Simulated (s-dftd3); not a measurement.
C$_{3}$H$_{9}$N, triplet, at the geometry of the source list (a higher spin typed on purpose: for a closed-shell molecule this is an excited state); s-dftd3 with D3(zero) for tpssh.

The s-dftd3 input:
```
$ s-dftd3 mol.xyz --zero tpssh --json dftd3.json --noedisp --grad

# file mol.xyz
13

C     -0.35760000     1.30020000     0.29480000
N     -0.13680000    -0.12320000     0.43870000
C      1.26680000    -0.45270000     0.30920000
C     -0.94200000    -0.87700000    -0.49870000
H     -0.06670000     1.67800000    -0.69890000
H      0.22140000     1.82880000     1.05040000
H     -1.41340000     1.51470000     0.45250000
H      1.67370000    -0.20010000    -0.68350000
H      1.39910000    -1.52030000     0.47740000
H      1.83160000     0.09110000     1.06470000
H     -0.69290000    -0.65480000    -1.54910000
H     -0.79050000    -1.94100000    -0.32350000
H     -1.99270000    -0.64360000    -0.33410000
```

The log (banner, timings and long lists left out):

```
-----------------------------------
 s i m p l e   D F T - D 3  v1.4.0
-----------------------------------

Zero (Chai-Head-Gordon) damping: tpssh-D3(0)
--------------------
  s6         1.0000
  s8         1.2190
  s9         0.0000
 rs6         1.2230
 rs8         1.0000
 alp        14.0000
--------------------

Dispersion energy:      -5.2361384796321E-03 Eh

Gradient norm:           5.4763050744636E-04 Eh/a0
--------------------------------------------------
     #    Z           dE/dx      dE/dy      dE/dz
--------------------------------------------------
     1    6 C     5.157E-05 -1.635E-04 -5.501E-05
     2    7 N     7.903E-05  7.122E-05 -2.535E-04
     3    6 C    -1.586E-04  6.334E-05 -5.686E-05
     4    6 C     1.272E-04  1.182E-04  4.767E-05
     5    1 H    -4.413E-05 -2.604E-05  1.343E-04
     6    1 H     4.007E-05 -9.176E-05 -2.868E-05
     7    1 H     1.965E-05 -9.569E-05 -3.616E-05
     8    1 H    -3.043E-05 -4.083E-05  1.345E-04
     9    1 H    -9.357E-05  2.653E-05 -3.715E-05
    10    1 H    -8.819E-05  4.669E-05 -2.982E-05
    11    1 H    -4.910E-05 -4.445E-05  1.276E-04
    12    1 H     8.076E-05  6.003E-05  2.662E-05
    13    1 H     6.577E-05  7.625E-05  2.650E-05
--------------------------------------------------

Virial:
--------------------------------------------------
      component           x          y          z
--------------------------------------------------
          x      -1.644E-03  3.770E-05 -1.334E-04
          y       3.770E-05 -1.653E-03 -1.202E-04
          z      -1.334E-04 -1.202E-04 -1.258E-03
--------------------------------------------------

[Info] JSON dump of results written to 'dftd3.json'
```
